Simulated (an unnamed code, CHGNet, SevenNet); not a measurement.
## Equilibrium volume per atom of Sb2S3 (Pnma, No. 62) at several levels of theory

No measured value is used here.

```json
[
 {"level (code)": "CHGNet 0.3.0", "value (Å³/atom)": "25.83"},
 {"level (code)": "SevenNet-0", "value (Å³/atom)": "26.97"},
 {"level (code)": "SevenNet-l3i5", "value (Å³/atom)": "26.40"},
 {"level (code)": "LDA (unnamed code)", "value (Å³/atom)": "…"},
 {"level (code)": "PBE (unnamed code)", "value (Å³/atom)": "…"},
 {"level (code)": "PBEsol (unnamed code)", "value (Å³/atom)": "23.62"},
 {"level (code)": "PBE-D3(BJ) (unnamed code)", "value (Å³/atom)": "23.49"},
 {"level (code)": "PBE-D4 (unnamed code)", "value (Å³/atom)": "23.49"}
]
```

Problem. What belongs in the gaps?

Solution. 
- LDA (unnamed code), value (Å³/atom): 22.71
- PBE (unnamed code), value (Å³/atom): 26.57

CHGNet 0.3.0, SevenNet-0, SevenNet-l3i5, LDA, PBE, PBEsol, PBE-D3(BJ), PBE-D4: the relaxation could not lower the start's symmetry, so the cell can be a saddle point above a distorted one. The cutoff is 520 eV for LDA, PBE and PBEsol and 500 eV for PBE-D3(BJ) and PBE-D4; the k mesh is the same, with 10 points along the short axis and 4 along each of the others. The PBE-D3(BJ) and PBE-D4 rows rest on one and the same cell, where both leave only small stresses, so their equal volumes are not two independent results. The unnamed code's density-functional and Hartree–Fock values are scalar-relativistic unless marked +SOC, with PAW data made under PBE.

Machine-learned potentials (CHGNet 0.3.0, SevenNet-0, SevenNet-l3i5) are trained on DFT data: a solid inside that data is no test of them.
